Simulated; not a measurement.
Geometry optimisation, RKS B3LYP-D4/6-31G*.

Input:

```yaml
crystal:
  periodic: [false, false, false]
  atoms:
    - { symbol: Si, position_ang: [-0.557563, -0.009998, -0.209752] }
    - { symbol: H, position_ang: [0.677801, 0.31629, 2.139425] }
    - { symbol: H, position_ang: [0.493155, -1.056664, -0.09648] }
    - { symbol: H, position_ang: [0.014974, 1.342633, 0.006122] }
    - { symbol: H, position_ang: [-1.083706, -0.05826, -1.61156] }
    - { symbol: "N", position_ang: [-1.806516, -0.278996, 1.041035] }
    - { symbol: H, position_ang: [-2.357036, -1.125404, 0.91267] }
    - { symbol: C, position_ang: [-2.620793, 0.835144, 1.526768] }
    - { symbol: H, position_ang: [-3.176674, 0.524011, 2.420604] }
    - { symbol: H, position_ang: [-1.958565, 1.661432, 1.823893] }
    - { symbol: H, position_ang: [-3.349093, 1.233623, 0.796003] }
    - { symbol: H, position_ang: [0.056117, 0.013689, 2.303672] }
basis:
  gaussian: { orbitals: "6-31G*" }
hamiltonian:
  xc: b3lyp
  dispersion: d4
relax:
  f_tol: 0.03
  max_steps: 50
```

Run as:

```bash
$ dft run input.yaml --threads 1 --pin off --max-ram 2048MiB --backend cpu --events-out ev --progress --plain --runs-dir out
```

Problem. Where does it end, and by what steps?

Solution. The forces met the threshold. After 16 steps the energy has fallen by 0.277 eV; H2 moved furthest, 1.59 Å.

| step | energy less start (eV) | largest force component (eV/Å) | accepted |
| --- | --- | --- | --- |
| 0 | 0.0000 | 1.390 | yes |
| 1 | -0.1273 | 0.540 | yes |
| 2 | -0.1824 | 0.434 | yes |
| 3 | -0.2217 | 0.254 | yes |
| 4 | -0.2342 | 0.299 | yes |
| 5 | -0.2544 | 0.319 | yes |
| 6 | -0.2619 | 0.361 | yes |
| 7 | -0.2662 | 0.300 | yes |
| 8 | -0.2693 | 0.153 | yes |
| 9 | -0.2717 | 0.131 | yes |
| 10 | -0.2729 | 0.104 | yes |
| 11 | -0.2745 | 0.083 | yes |
| 12 | -0.2753 | 0.108 | yes |
| 13 | -0.2758 | 0.086 | yes |
| 14 | -0.2765 | 0.039 | yes |
| 15 | -0.2767 | 0.037 | yes |
| 16 | -0.2768 | 0.009 | yes |

```xyz
12
Properties=species:S:1:pos:R:3
Si -0.727 0.077 -0.616
H 0.357 -0.091 3.641
H 0.245 -1.041 -0.745
H -0.028 1.391 -0.620
H -1.608 0.058 -1.827
N -1.528 -0.113 0.912
H -1.741 -1.063 1.195
C -2.488 0.859 1.427
H -2.575 0.770 2.516
H -2.127 1.871 1.213
H -3.495 0.765 0.993
H 0.047 -0.086 2.962
```

Whether the end is a true minimum wasn't checked by a vibrational analysis.

Run time: 43 s on 1 thread of Arm Neoverse V2 (shared host), peak memory 0.14 GiB.
